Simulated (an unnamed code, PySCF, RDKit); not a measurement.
Noncovalent pair: H2O (SMILES O) (first 3 atoms) with C2H4 (SMILES C=C); geometry from B3LYP-D3(BJ)/def2-TZVP, rigid monomers moved along the line of their centres of mass till H3···C5 is 2.83 Å.
(charge 0, multiplicity 1):
| atom | x (Å) | y (Å) | z (Å) |
|---|---|---|---|
| O | 0.1368 | 0.0734 | -0.5066 |
| H | -0.6768 | 0.5221 | -0.7576 |
| H | 0.1165 | 0.0402 | 0.4589 |
| C | -0.3251 | -0.5954 | 3.1854 |
| C | 0.3032 | 0.5720 | 3.2356 |
| H | -1.4046 | -0.6642 | 3.2472 |
| H | 0.2147 | -1.5292 | 3.0843 |
| H | 1.3828 | 0.6412 | 3.1778 |
| H | -0.2369 | 1.5053 | 3.3404 |

Monomers are frozen at their geometry in the pair; levels with a basis set take the counterpoise correction. Rows marked so take none. RDKit's UFF carries no charges.

Rows in 6-31G* carry no dispersion term and start afresh at each structure (6-31G* with six Cartesian d functions).

Programs: unnamed code; PySCF for 6-31G* rows, the dispersion terms; RDKit for the force fields.

**Question.** One of these levels gives -2.20 kcal/mol for the interaction energy. Name it.
(A) UFF
(B) BP86/6-31G* (no counterpoise)
(C) HF/aug-cc-pVDZ
(D) PBE-D4/def2-TZVPPD

**Answer.** B, BP86/6-31G* (no counterpoise). The others give -0.25 (UFF), -1.30 (HF/aug-cc-pVDZ), -2.50 (PBE-D4/def2-TZVPPD)
